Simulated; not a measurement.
Several starts with the same atoms were relaxed. C2H5, drawn as [CH2]C. Multiplicity 2 throughout.

Start A:

```xyz
7

C      0.8466    -0.1237    -0.0038
C     -0.6109     0.0806    -0.0048
H      1.5226     0.7075    -0.0026
H      1.2478    -1.1180     0.0367
H     -0.9334     0.6430    -0.8904
H     -1.1463    -0.8665     0.0078
H     -0.9263     0.6771     0.8572
```
Charge 0, spin multiplicity 2.

The numbers are results of PBE-D3(BJ)/def2-TZVP, unrestricted, not measurements.

```json
[
 {"": "A", "start": "torsions set: H3-C1-C2-H5 = 60 deg", "first stationary point": "first-order saddle (Cs; mode on H; against the end: another conformation, H–C–C–H torsions 0/59/121/180° against 33/86/155°)", "final structure": "same bonds", "point group; torsions H3-C1-C2-H5 (°)": "Cs; 33", "ΔE (kcal/mol)": "0.0"},
 {"": "B", "start": "flat 2D drawing taken as the geometry", "first stationary point": "minimum of the loosely bound pieces", "final structure": "complex of C2H4 + H (closest contact H···H 2.9 Å)", "point group; torsions H3-C1-C2-H5 (°)": "C2v", "ΔE (kcal/mol)": "40.3"},
 {"": "C", "start": "reference geometry (rough xTB geometry)", "first stationary point": "minimum", "final structure": "same bonds", "point group; torsions H3-C1-C2-H5 (°)": "Cs; -86", "ΔE (kcal/mol)": "0.0"},
 {"": "D", "start": "torsions set: H3-C1-C2-H5 = 0 deg", "first stationary point": "first-order saddle (Cs; mode on H; against the end: another conformation, H–C–C–H torsions 1/58/59/120/122/179° against 33/86/155°)", "final structure": "same bonds", "point group; torsions H3-C1-C2-H5 (°)": "Cs; -33", "ΔE (kcal/mol)": "0.0"},
 {"": "E", "start": "torsions set: H3-C1-C2-H5 = 90 deg", "first stationary point": "minimum", "final structure": "same bonds", "point group; torsions H3-C1-C2-H5 (°)": "Cs; 86", "ΔE (kcal/mol)": "0.0"},
 {"": "F", "start": "torsions set: H3-C1-C2-H5 = 120 deg", "first stationary point": "first-order saddle (Cs; mode on H; against the end: another conformation, H–C–C–H torsions 1/58/59/120/122/180° against 33/86/155°)", "final structure": "same bonds", "point group; torsions H3-C1-C2-H5 (°)": "Cs; 155", "ΔE (kcal/mol)": "0.0"},
 {"": "G", "start": "torsions set: H3-C1-C2-H5 = -60 deg", "first stationary point": "minimum", "final structure": "same bonds", "point group; torsions H3-C1-C2-H5 (°)": "Cs; -86", "ΔE (kcal/mol)": "0.0"},
 {"": "H", "start": "torsions set: H3-C1-C2-H5 = 180 deg", "first stationary point": "first-order saddle (Cs; mode on H; against the end: another conformation, H–C–C–H torsions 0/59/121/180° against 33/86/155°)", "final structure": "same bonds", "point group; torsions H3-C1-C2-H5 (°)": "Cs; 155", "ΔE (kcal/mol)": "0.0"}
]
```

A symmetric start tends to keep its symmetry and may stop on a saddle point; such points were followed down their imaginary modes. ΔE is the electronic energy of the final structure above the lowest one found. Bonds are judged by distance (1.2 times the sum of covalent radii, 1.32 for bridging hydrogen, 1.5 where pieces are held stiffly; atoms across a flat four-ring of two O, N, S or halogen bridges, and doubly bridged s-block atoms, are not joined). An optimiser finds the nearest stationary point, so a lower structure may exist.
B: Which piece holds the spin is not read from the run.
B: Distances between the pieces and their soft modes are only loosely converged.
